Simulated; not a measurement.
Input file:

```yaml
crystal:
  periodic: [false, false, false]
  atoms:
    - {symbol: P, position_ang: [0.000000, 0.000000, 0.000000]}
    - {symbol: P, position_ang: [0.000000, 0.000000, 2.055800]}
basis:
  gaussian: {orbitals: 6-31G}
magnetization: {spin_polarized: false, initial_magnetization: 2}
correlation: {method: sc_nevpt2, electrons: valence, active_space: {window: {electrons: 4, orbitals: 4}, places: [1, 2]}}
```

```sh
$ dft run in.yaml --threads 1 --pin off --events-out ev --progress --plain --max-ram 2393MiB
```

Q: How does this run end?

A: Refused. The input was made wrong on purpose (two definitions of the active space), so the run isn't a sound calculation of what was asked.
```
Error: invalid value for `correlation.active_space`: name one of window, places and ras
```

Time and hardware: the calculation behind this (2 atoms in its input) lasted 0.03 s of wall time on one thread of Arm Neoverse V1. The host was shared, so the time is rough. The program was a development build.
